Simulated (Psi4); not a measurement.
# DLPNO-CCSD(T)/cc-pVDZ (density fitting, density fitting for correlation, pno convergence normal, sweep point 2) run of [C3H3]+ (SMILES c1c[cH+]1)

Aim: the energy change on altering one bond length of [C3H3]+ at DLPNO-CCSD(T)/cc-pVDZ (density fitting, density fitting for correlation, pno convergence normal, sweep point 2), from 2 runs. 

Program for the calculation: Psi4 1.11.

### Step 1. The molecule

[C3H3]+ has 6 atoms, charge +1, and is taken as a singlet. As SMILES, `c1c[cH+]1`. Geometry: relaxed at GFN2-xTB.

Bond lengths: C1–C2 1.378 Å, C1–C3 1.378 Å, C2–C3 1.378 Å, C1–H4 1.073 Å, C2–H5 1.073 Å, C3–H6 1.074 Å. Angles: C1–C2–C3 60.0°, C2–C1–C3 60.0°, C1–C3–C2 60.0°, C1–C2–H5 150.2°, C3–C2–H5 149.8°, C2–C1–H4 149.9°, C3–C1–H4 150.0°, C1–C3–H6 149.9°, C2–C3–H6 150.1°.

### Step 2. The energy at DLPNO-CCSD(T)/cc-pVDZ (density fitting, density fitting for correlation, pno convergence normal, sweep point 2)

input.inp reads:

```
memory 1.6 GB

molecule molecule1 {
  1 1
  C     -0.725910    -0.089840    -0.313190
  C      0.609880     0.210450    -0.465460
  C      0.115570    -0.120790     0.777310
  H     -1.705470    -0.208980    -0.735780
  H      1.435560     0.494820    -1.089740
  H      0.270370    -0.285670     1.826850
  symmetry c1
}

set {
  reference       rhf
  puream          true
  scf_type        df
  num_frozen_docc 3
  pno_convergence normal
}

energy("dlpno-ccsd(t)/cc-pVDZ")
```

Started as:

```sh
$ psi4 -i input.inp -o input.out -n 1
```

input.out:

```text
[...]
  Running in c1 symmetry.
[...]
  Nuclear repulsion =   58.886584929216035
[...]
  Multiplicity = 1
[...]
  Nalpha       = 10
  Nbeta        = 10
[...]
    Number of basis functions: 57
[...]
   @DF-RHF iter   1:  -114.98781604820277   -2.54115e-01   2.99771e-03 DIIS/ADIIS
[...]
    Orbital Energies [Eh]
    ---------------------
    Doubly Occupied:
       1A    -11.577430     2A    -11.575475     3A    -11.575442
       4A     -1.507452     5A     -1.069947     6A     -1.069830
       7A     -0.984838     8A     -0.783993     9A     -0.783613
      10A     -0.758185
[...]
  @DF-RHF Final Energy:  -115.01287778198844
   => Energetics <=
    Nuclear Repulsion Energy =             58.8865849292160348
    One-Electron Energy =                -264.4265174780927055
    Two-Electron Energy =                  90.5270547668882273
    Total Energy =                       -115.0128777819884363
[...]
 Multipole Moments:
 ------------------------------------------------------------------------------------
     Multipole            Electronic (a.u.)      Nuclear  (a.u.)        Total (a.u.)
 ------------------------------------------------------------------------------------
 L = 1.  Multiply by 2.5417464519 to convert [e a0] to [Debye]
 Dipole X            :         -0.0003720            0.0007956            0.0004237
 Dipole Y            :         -0.0002299            0.0003027            0.0000728
 Dipole Z            :         -0.0011868            0.0023091            0.0011223
 Magnitude           :                                                    0.0012018
[...]
   * WARNING: This answer will likely vary from one obtained by a energy('dlpno-mp2') call
                due to lack of a semi-canonical MP2 prescreening step in DLPNO-MP2, as well
[...]
  @LCCSD(T) iter   4:  -0.015009433716  5.915e-09  6.308e-09        2
[...]
```

Run time: 23 s. Hardware: 1 thread of Intel Xeon Platinum 8275CL at 3.00GHz (Skylake/Cascade Lake), shared host; peak memory 0.34 GiB.

### Step 3. The distorted shape

calc.in reads:

```
memory 1600 mb

molecule geom {
  1 1
  C     -0.756876    -0.056857    -0.523140
  C      0.578914     0.243433    -0.675410
  C      0.084604    -0.087807     0.567360
  H     -1.736436    -0.175997    -0.945730
  H      1.404594     0.527803    -1.299690
  H      0.270370    -0.285670     1.826850
  units angstrom
  symmetry c1
}

set {
  basis cc-pVDZ
  puream true
  scf_type df
  num_frozen_docc 3
  pno_convergence normal
}

result, w = energy('dlpno-ccsd(t)', return_wfn=True)
```

Started as:

```sh
$ psi4 calc.in calc.out -n 1
```

calc.out:

```text
[...]
  Running in c1 symmetry.
[...]
  Nuclear repulsion =   58.161062088664195
[...]
  Multiplicity = 1
[...]
  Nalpha       = 10
  Nbeta        = 10
[...]
    Number of basis functions: 57
[...]
   @DF-RHF iter   1:  -114.96648562373829   -3.28257e-01   2.96390e-03 ADIIS/DIIS
[...]
    Orbital Energies [Eh]
    ---------------------
    Doubly Occupied:
       1A    -11.584150     2A    -11.573370     3A    -11.572137
       4A     -1.503911     5A     -1.066784     6A     -1.040027
       7A     -0.947891     8A     -0.779689     9A     -0.762189
      10A     -0.754493
[...]
  @DF-RHF Final Energy:  -114.99088633608697
   => Energetics <=
    Nuclear Repulsion Energy =             58.1610620886641954
    One-Electron Energy =                -263.1346142835169530
    Two-Electron Energy =                  89.9826658587657704
    Total Energy =                       -114.9908863360869731
[...]
 Multipole Moments:
 ------------------------------------------------------------------------------------
     Multipole            Electronic (a.u.)      Nuclear  (a.u.)        Total (a.u.)
 ------------------------------------------------------------------------------------
 L = 1.  Multiply by 2.5417464519 to convert [e a0] to [Debye]
 Dipole X            :         -0.0084757            0.0275762            0.0191004
 Dipole Y            :          0.0083020           -0.0282222           -0.0199202
 Dipole Z            :         -0.0559280            0.1838814            0.1279534
 Magnitude           :                                                    0.1308959
[...]
   * WARNING: This answer will likely vary from one obtained by a energy('dlpno-mp2') call
                due to lack of a semi-canonical MP2 prescreening step in DLPNO-MP2, as well
[...]
  @LCCSD(T) iter   4:  -0.015544148820  1.830e-09  7.467e-09        3
[...]
```

It took 25 s on 1 thread of Intel Xeon Platinum 8275CL at 3.00GHz (Skylake/Cascade Lake), shared host; peak memory 0.34 GiB.

### Step 4. What came out

Level: DLPNO-CCSD(T)/cc-pVDZ (density fitting, density fitting for correlation, pno convergence normal, sweep point 2), 3 core orbitals frozen.

```
                                                         quantity          value
                                        first shape: total energy  -115.40167 Eh
                 first shape: HOMO energy (Hartree–Fock orbitals)      -20.63 eV
                 first shape: LUMO energy (Hartree–Fock orbitals)       -3.21 eV
               first shape: HOMO–LUMO gap (Hartree–Fock orbitals)       17.42 eV
         first shape: correlation energy (3 core orbitals frozen)     -388.8 mEh
                                      first shape: (T) correction     -15.04 mEh
                                       first shape: T1 diagnostic          0.009
                                    distorted shape: total energy  -115.38463 Eh
             distorted shape: HOMO energy (Hartree–Fock orbitals)      -20.53 eV
             distorted shape: LUMO energy (Hartree–Fock orbitals)       -3.13 eV
           distorted shape: HOMO–LUMO gap (Hartree–Fock orbitals)       17.40 eV
     distorted shape: correlation energy (3 core orbitals frozen)     -393.7 mEh
                                  distorted shape: (T) correction     -15.58 mEh
                                   distorted shape: T1 diagnostic          0.009
energy change with the C3–H6 bond stretched from 1.074 to 1.288 Å       0.464 eV
```

**Reading.** With the C3–H6 bond stretched from 1.074 to 1.288 Å the energy rises by 0.46 eV (44.7 kJ/mol). The first shape isn't relaxed at this level, so the change isn't measured from a minimum. The triples (first shape) make up 3.9 % of the correlation energy. The triples (distorted shape) make up 4.0 % of the correlation energy.
